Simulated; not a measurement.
C$_{4}$H$_{9}$NO (`CC(C)C(N)=O`), 15 atoms. Charge 0, multiplicity 1. Hardware: A = 2 threads of an AMD EPYC 7R13 on a shared host and a share of an NVIDIA H100 80 GB; B = 2 threads of an AMD EPYC 7R13 on a shared host. Correlated methods freeze the cores. Open-shell runs search over several starts.

Question: How many basis functions does each run have, and how long does it take? UHF-CCSD(T)/def2-TZVPP energy of the cation [A]; RKS ωB97M-V/def2-SVP energy [B]; RKS BHLYP-D4/def2-TZVPP energy [A]; UKS B2PLYP (frozen core)/def2-TZVPP energy of the cation [A]; RKS PBE0-D4/def2-TZVP relaxation (18 steps) [A]; RHF-MP2/def2-QZVPP energy [A]; UKS PBE0-D4/def2-TZVPP energy of the cation [A]; UKS ωB97M-V/def2-TZVPP energy of the cation [A]; direct RPA on PBE orbitals/def2-TZVPP energy [A]; RKS PBE0-D4/def2-QZVPP energy [A]; UKS B3LYP-D4/def2-TZVPP energy of the cation [A]; RKS ωB97M-V/def2-QZVPP energy [A]. (Best estimate.)

Answer: The calculation gave: Other jobs shared the machine, so times are rough.

```tsv
level	job	functions	wall time	peak host memory (GiB)
RKS BHLYP-D4/def2-TZVPP	energy [A]	312	1.9 s	0.87
direct RPA on PBE orbitals/def2-TZVPP	energy [A]	312	3.3 s	1.5
RKS PBE0-D4/def2-QZVPP	energy [A]	612	3.7 s	1.2
RHF-MP2/def2-QZVPP	energy [A]	612	4.6 s	1.2
UKS B2PLYP (frozen core)/def2-TZVPP	energy of the cation [A]	312	4.9 s	1.5
UKS B3LYP-D4/def2-TZVPP	energy of the cation [A]	312	5 s	0.9
UKS PBE0-D4/def2-TZVPP	energy of the cation [A]	312	5.5 s	0.91
RKS ωB97M-V/def2-QZVPP	energy [A]	612	6 s	1.3
RKS ωB97M-V/def2-SVP	energy [B]	129	7 s	0.62
UKS ωB97M-V/def2-TZVPP	energy of the cation [A]	312	7.5 s	1.1
UHF-CCSD(T)/def2-TZVPP	energy of the cation [A]	312	26 s	1.4
RKS PBE0-D4/def2-TZVP	relaxation (18 steps) [A]	240	27 s	0.9
```

B3LYP here is the variant with VWN-RPA as its local correlation; programs differ in this.
